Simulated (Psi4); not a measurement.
Psi4 was given this input:
```
memory 2 GB

molecule {
0 2
C    -0.02097005    0.18801536    0.95068298
C     0.00630951    0.22182388   -0.35025560
F    -0.03482227   -0.77428364    1.82927975
F     0.01570563    1.33880864   -1.05329788
F     0.02889033   -0.83775117   -1.17626680
}

set {
  basis 6-31g*
  reference uks
}

energy('tpss')
print_variables()
```

**Question.** What does this run give for the dipole moment, nuclear repulsion energy, <S^2>, number of basis functions, total energy?

**Answer.** 
| Item | Value |
|---|---|
| dipole moment | 0.41 D |
| nuclear repulsion energy | 161.7741 Eh |
| <S^2> | 0.759 |
| number of basis functions | 75 |
| total energy | -375.6183 Eh |

These values belong to the state on which the SCF converged, which isn't shown to be the lowest.
